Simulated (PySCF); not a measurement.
Species: C5H5O (charge +1).
Geometry (GFN2-xTB, Å), atoms numbered from 1 in this order:
```xyz
11
C5H5O angstrom
C     -0.3853    1.1267    0.0599
C     -1.2921    0.0669    0.0424
C     -0.7885   -1.2157   -0.0318
O      0.4972   -1.4498   -0.0837
C      1.3687   -0.4749   -0.0673
C      0.9802    0.8473    0.0039
H     -0.7349    2.1473    0.1162
H     -2.3574    0.2329    0.0854
H     -1.4031   -2.1088   -0.0522
H      2.4013   -0.8023   -0.1142
H      1.7194    1.6331    0.0153
```

Probes without a nucleus sit at each ring's centroid and 1 Å off its mean plane on both sides; NICS is minus the shielding there, NICSzz its component along the normal. Level: GIAO PBE0/pcSseg-1 (PySCF, non-relativistic, gas phase) on the GFN2-xTB geometry, one conformer.

Ring bond lengths (Å), with Mayer bond orders in brackets: C1–C2 1.395 (1.38), C2–C3 1.380 (1.48), C3–O4 1.308 (1.14), O4–C5 1.308 (1.14), C5–C6 1.380 (1.48), C6–C1 1.395 (1.38).

Question: Give the NICS values of each ring in ppm.

Answer: 
```
             ring                                               type  NICS(0)  NICS(1), two faces  NICS(1)zz, two faces  rms pucker (Å)  centre to ring atoms, mean (Å)
C1–C2–C3–O4–C5–C6  6-membered ring with O; formal bonds all aromatic     -6.0         -9.9 / -9.8         -24.9 / -24.9            0.00                            1.36
```

Question: What can be read from them?

Answer: 
- C1–C2–C3–O4–C5–C6: mean NICS(1)zz -24.9 ppm, shielded, aromatic by this magnetic criterion (flat ring, no four-coordinate atom).

Question: And the bond-length index? HOMA = 1 − mean of α(R − Ropt)² over the ring bonds, with Krygowski's 1993 parameters (CC: Ropt 1.388 Å, α 257.7 Å⁻²; CO: Ropt 1.265 Å, α 157.38 Å⁻²).

Answer: 
- C1–C2–C3–O4–C5–C6: HOMA 0.89; the largest term is that of C3–O4, α(R − Ropt)² = 0.29. The geometric and the magnetic index point the same way.

Question: At the first NICS(1) probe listed for ring C1–C2–C3–O4–C5–C6, 1 Å off the ring, what do the in-plane components average?

Answer: The isotropic value is a third of the trace: (3 × -9.9 − (-24.9))/2 = -2.4 ppm.

Question: List the ring angles and the Hirshfeld charges of the ring atoms.

Answer: 
- C1–C2–C3–O4–C5–C6: C1 118.9° (+0.071 e), C2 118.0° (+0.010 e), C3 121.8° (+0.150 e), O4 121.4° (+0.047 e), C5 121.8° (+0.150 e), C6 118.0° (+0.010 e); sum 720.0° against 720° for a flat convex ring.

Question: How shielded are the nuclei of the rings and their hydrogens (means over atoms taken as equivalent)?

Answer: 
```
  atoms                        environment  σ isotropic (ppm)
     C1                 aromatic CH carbon               17.8
C2 (×2)                 aromatic CH carbon               50.2
C3 (×2)  aromatic CH next to a ring oxygen               13.2
     O4                        ring oxygen              -21.7
     H7                  aromatic hydrogen              22.03
H8 (×2)                  aromatic hydrogen              22.82
H9 (×2)                  aromatic hydrogen              21.99
```

The PBE0/pcSseg-1 NMR shielding run behind this (11 atoms in its input) took 10 s on one thread (processor not recorded).
